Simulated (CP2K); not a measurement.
**C2H5O (ethoxy radical): UHF/3-21G**

Aim: the vertical ionisation energy of C2H5O (ethoxy radical) at UHF/3-21G, from 2 runs. 

The results are computed with CP2K 2026.2.

9 further runs of the same task are left out: 8 that didn't finish, 1 set aside as unsound or not needed.

**1. Starting point**

The species is C2H5O (8 atoms), meant as a doublet with charge 0. SMILES: `CC[O]`. The coordinates come from a PBE0-D4/def2-TZVP relaxation.

Bond lengths: C1–C2 1.515 Å, C2–O3 1.356 Å, C1–H4 1.093 Å, C1–H5 1.092 Å, C1–H6 1.092 Å, C2–H7 1.108 Å, C2–H8 1.108 Å. Some angles: C1–C2–O3 115.9°, C1–C2–H7 111.7°, C1–C2–H8 111.7°, O3–C2–H7 107.2°, O3–C2–H8 107.0°, C2–C1–H4 110.8°, C2–C1–H5 110.5°, C2–C1–H6 110.5°, H7–C2–H8 102.4°, H4–C1–H5 108.4°.

**2. The energy at UHF/3-21G**

qs.inp reads:

```
&GLOBAL
   PROJECT qs
   RUN_TYPE ENERGY
   PRINT_LEVEL MEDIUM
&END

&FORCE_EVAL
   METHOD QS
   &DFT
      BASIS_SET_FILE_NAME ./3_21g.basis
      POTENTIAL_FILE_NAME POTENTIAL
      MULTIPLICITY 2
      SPIN_POLARIZED T
      &QS
         METHOD GAPW
         EPS_DEFAULT 1.0E-10
      &END
      # real-space grids
      &MGRID
         CUTOFF 280
         REL_CUTOFF 50
         NGRIDS 4
      &END
      &POISSON
         PERIODIC NONE
         POISSON_SOLVER MULTIPOLE
      &END
      # SCF settings
      &SCF
         SCF_GUESS ATOMIC
         EPS_SCF 1.0E-06
         MAX_SCF 50
         &OT
            MINIMIZER CG
            PRECONDITIONER FULL_ALL
         &END
         &OUTER_SCF
            EPS_SCF 1.0E-06
            MAX_SCF 5
         &END
      &END
      &XC
         &XC_FUNCTIONAL NONE
         &END
         # exact exchange
         &HF
            FRACTION 1
            &SCREENING
               EPS_SCHWARZ 1.0E-10
            &END
            &MEMORY
               MAX_MEMORY 1050
            &END
         &END
      &END
      # extra output
      &PRINT
         &MOMENTS
            PERIODIC F
            REFERENCE COM
            MAX_MOMENT 1
         &END
         &MO_CUBES
            NLUMO 1
            NHOMO -1
            WRITE_CUBE F
         &END
         &LOWDIN ON
         &END
         &HIRSHFELD OFF
         &END
         &MO_MOLDEN ON
            NDIGITS 8
            NLUMO 1
         &END
      &END
   &END
   # structure
   &SUBSYS
      &CELL
         ABC 10.1 9.8 9.3
         PERIODIC NONE
      &END
      &COORD
         SCALED T
         C    0.44507921   0.56126020   0.47370430
         C    0.52840594   0.44343367   0.52793011
         O    0.65550495   0.47376020   0.56236022
         H    0.34449505   0.52750510   0.44889785
         H    0.48843564   0.60456633   0.37633871
         H    0.43943564   0.64167857   0.55469355
         H    0.53131683   0.35832143   0.44956452
         H    0.48344554   0.39458673   0.62366129
      &END
      &KIND C
         BASIS_SET 3-21G
         POTENTIAL ALL
         LEBEDEV_GRID 194
         RADIAL_GRID 100
      &END
      &KIND O
         BASIS_SET 3-21G
         POTENTIAL ALL
         LEBEDEV_GRID 194
         RADIAL_GRID 100
      &END
      &KIND H
         BASIS_SET 3-21G
         POTENTIAL ALL
         LEBEDEV_GRID 194
         RADIAL_GRID 100
      &END
   &END
&END
```

Started as:

```
$ OMP_NUM_THREADS=1 cp2k.psmp qs.inp > qs.out
```

Log:

```text
CP2K| version string:                                       CP2K version 2026.2
[...]
 GLOBAL| Method name                                                        CP2K
[...]
 GLOBAL| Run type                                                         ENERGY
[...]
 DFT| Spin unrestricted (spin-polarized) Kohn-Sham calculation               UKS
 DFT| Multiplicity                                                             2
[...]
 DFT| Charge                                                                   0
[...]
 QS| Method:                                                                GAPW
[...]
 QS| Density cutoff [a.u.]:                                                140.0
[...]
 QS| Relative density cutoff [a.u.]:                                        25.0
[...]
                             - Atoms:                                          8
[...]
                             - Spherical basis functions:                     37
[...]
 Number of electrons:                                                         13
[...]
     1 OT CG       0.15E+00    0.6     0.14182285      -148.0040291078 -1.48E+02
[...]
    10 OT CG       0.65E+00    0.3     0.00000070      -152.6111987688 -3.46E-10
  *** SCF run converged in    10 steps ***
[...]
  Overlap energy of the core charge distribution:               0.00000370930338
  Self energy of the core charge distribution:               -138.18798326031791
  Core Hamiltonian energy:                                    -17.94794505506719
  Hartree energy:                                              47.22340719315900
  Exchange-correlation energy:                                  0.00000000000000
  Hartree-Fock Exchange energy:                               -20.32064038527667
[...]
                     Mulliken Population Analysis
 #  Atom  Element  Kind  Atomic population (alpha,beta) Net charge  Spin moment
       1     C        1         3.316324     3.307169    -0.623493     0.009155
       2     C        1         2.954576     3.138175    -0.092751    -0.183599
       3     O        2         4.691375     3.676477    -0.367852     1.014899
       4     H        3         0.398904     0.402550     0.198546    -0.003645
       5     H        3         0.391441     0.391830     0.216729    -0.000389
       6     H        3         0.391316     0.391733     0.216951    -0.000417
       7     H        3         0.427858     0.346532     0.225610     0.081325
       8     H        3         0.428206     0.345535     0.226260     0.082671
 # Total charge and spin       13.000000    12.000000     0.000000     1.000000
[...]
  Dipole moment [Debye]
    X= -0.1961725E+01 Y= -0.4915222E+00 Z= -0.4768040E+00  Total=      2.0778115
[...]
 HOMO - LUMO gap [eV] :   15.473039
 ENERGY| Total FORCE_EVAL ( QS ) energy [hartree]           -152.611198768775466
[...]
```

Run time: 37 s. Hardware: 1 thread of Arm Neoverse V1, shared host; peak memory 0.51 GiB.

**3. The singlet cation**

qs.inp reads:

```
&global
   project qs
   run_type ENERGY
   print_level MEDIUM
&end global
&force_eval
   method QUICKSTEP
   &dft
      basis_set_file_name ./3_21g.basis
      potential_file_name POTENTIAL
      charge 1
      multiplicity 1
      &qs
         method GAPW
         eps_default 1.0E-10
      &end qs
      &mgrid
         cutoff 280
         rel_cutoff 50
         ngrids 4
      &end mgrid
      &poisson
         periodic NONE
         poisson_solver MULTIPOLE
      &end poisson
      &scf
         scf_guess ATOMIC
         eps_scf 1.0E-07
         max_scf 100
         added_mos 10
         &diagonalization
            algorithm STANDARD
         &end diagonalization
         &mixing
            method DIRECT_P_MIXING
            alpha 0.4
         &end mixing
      &end scf
      &xc
         &xc_functional NONE
         &end xc_functional
         &hf
            fraction 1
            &screening
               eps_schwarz 1.0E-10
               screen_on_initial_p F
            &end screening
            &interaction_potential
               potential_type COULOMB
            &end interaction_potential
            &memory
               max_memory 1050
            &end memory
         &end hf
      &end xc
      &print
         &moments
            periodic F
            reference COM
            max_moment 1
         &end moments
         &mo ON
            energies T
            occupation_numbers T
            ndigits 6
            &each
               qs_scf 0
            &end each
            add_last NUMERIC
         &end mo
         &lowdin ON
         &end lowdin
         &hirshfeld OFF
         &end hirshfeld
      &end print
   &end dft
   &subsys
      &cell
         abc [angstrom] 10.1 9.8 9.3
         periodic NONE
      &end cell
      &coord
         SCALED T
         C    0.44507921   0.56126020   0.47370430
         C    0.52840594   0.44343367   0.52793011
         O    0.65550495   0.47376020   0.56236022
         H    0.34449505   0.52750510   0.44889785
         H    0.48843564   0.60456633   0.37633871
         H    0.43943564   0.64167857   0.55469355
         H    0.53131683   0.35832143   0.44956452
         H    0.48344554   0.39458673   0.62366129
      &end coord
      &kind C
         basis_set 3-21G
         potential ALL
         lebedev_grid 194
         radial_grid 100
      &end kind
      &kind O
         basis_set 3-21G
         potential ALL
         lebedev_grid 194
         radial_grid 100
      &end kind
      &kind H
         basis_set 3-21G
         potential ALL
         lebedev_grid 194
         radial_grid 100
      &end kind
   &end subsys
&end force_eval
```

Started as:

```
$ OMP_NUM_THREADS=1 cp2k.psmp qs.inp > qs.out
```

Log:

```text
CP2K| version string:                                       CP2K version 2026.2
[...]
 GLOBAL| Method name                                                        CP2K
[...]
 GLOBAL| Run type                                                         ENERGY
[...]
 DFT| Spin restricted Kohn-Sham (RKS) calculation                            RKS
 DFT| Multiplicity                                                             1
[...]
 DFT| Charge                                                                   1
[...]
 QS| Method:                                                                GAPW
[...]
 QS| Density cutoff [a.u.]:                                                140.0
[...]
 QS| Relative density cutoff [a.u.]:                                        25.0
[...]
                             - Atoms:                                          8
[...]
                             - Spherical basis functions:                     37
[...]
 Number of electrons:                                                         24
[...]
     1 P_Mix/Diag. 0.40E+00    0.5     0.52292030      -148.9488574475 -1.49E+02
[...]
    27 DIIS/Diag.  0.53E-06    0.2     0.00000006      -152.1694004823  6.54E-13
  *** SCF run converged in    27 steps ***
[...]
  Overlap energy of the core charge distribution:               0.00000370930338
  Self energy of the core charge distribution:               -138.18798326031791
  Core Hamiltonian energy:                                    -18.73147207892097
  Hartree energy:                                              48.05871839917970
  Exchange-correlation energy:                                  0.00000000000000
  Hartree-Fock Exchange energy:                               -19.83796911520031
[...]
                     Mulliken Population Analysis
 #  Atom  Element  Kind  Atomic population                           Net charge
       1     C        1          6.648749                             -0.648749
       2     C        1          6.313499                             -0.313499
       3     O        2          7.881854                              0.118146
       4     H        3          0.702008                              0.297992
       5     H        3          0.696611                              0.303389
       6     H        3          0.696425                              0.303575
       7     H        3          0.531355                              0.468645
       8     H        3          0.529499                              0.470501
 # Total charge                             24.000000                  1.000000
[...]
  Dipole moment [Debye]
    X= -0.9119631E+00 Y= -0.2087260E+01 Z=  0.1927488E+00  Total=      2.2859313
 ENERGY| Total FORCE_EVAL ( QS ) energy [hartree]           -152.169400482314387
[...]
```

Wall time 7.2 s (1 thread of Arm Neoverse V1, shared host); peak memory 0.49 GiB.

**4. Outcome**

Level: UHF/3-21G.

| quantity | value |
| --- | --- |
| doublet C2H5O: total energy | -152.61120 Eh |
| doublet C2H5O: dipole moment | 2.08 D |
| doublet C2H5O: HOMO energy (highest over α and β) | -11.40 eV |
| doublet C2H5O: LUMO energy (lowest over α and β) | 4.07 eV |
| doublet C2H5O: ⟨S²⟩ | 0.757 |
| singlet cation: total energy | -152.16940 Eh |
| singlet cation: HOMO energy | -20.46 eV |
| singlet cation: LUMO energy | -9.51 eV |
| singlet cation: HOMO–LUMO gap | 10.95 eV |
| vertical ionisation energy (to the singlet cation) | 12.022 eV |

**Reading.** The vertical ionisation energy comes to 12.02 eV (1160 kJ/mol). Only the singlet of the ionised species was computed; a triplet could lie lower.
